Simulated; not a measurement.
**What a trial cell of SrSi relaxes into**

The calculation used DFT PBE, scalar-relativistic, plane waves, PAW. Cutoff 420 eV, Γ-centred k mesh, Gaussian smearing, no spin polarisation in the final step.

A relaxed cell is given with its space group left out.

```xyz
2
Lattice="0.0000 3.2131 3.2131 3.2131 0.0000 3.2131 3.2131 3.2131 0.0000" Properties=species:S:1:pos:R:3 pbc="T T T"
Sr    0.0000    0.0000    0.0000
Si    3.2131    3.2131    3.2131
```

Formation energies are uncorrected and refer to the elements' standard structures at the same level.

Problem. What space group does it have?

Solution. Fm-3m (No. 225). Conventional cell: a = 6.426 Å. Around Sr lie 6 Si at 3.21 Å; Si is coordinated by 6 Sr at 3.21 Å.

Problem. How far does it lie from the elements in energy?

Solution. 0.27 eV/atom.

Problem. Is it a metal?

Solution. Yes, bands cross the Fermi level on the 16×16×16 mesh.

The final run used a 16×16×16 mesh on its 2-atom cell and 0.10 eV smearing. For metals, differences of a few meV/atom aren't resolved. The cell came from a trial start, so SrSi may not exist in this structure.

Cost: 3 runs of about 0.36 core-minutes in all, on Arm Neoverse V2 (shared hosts).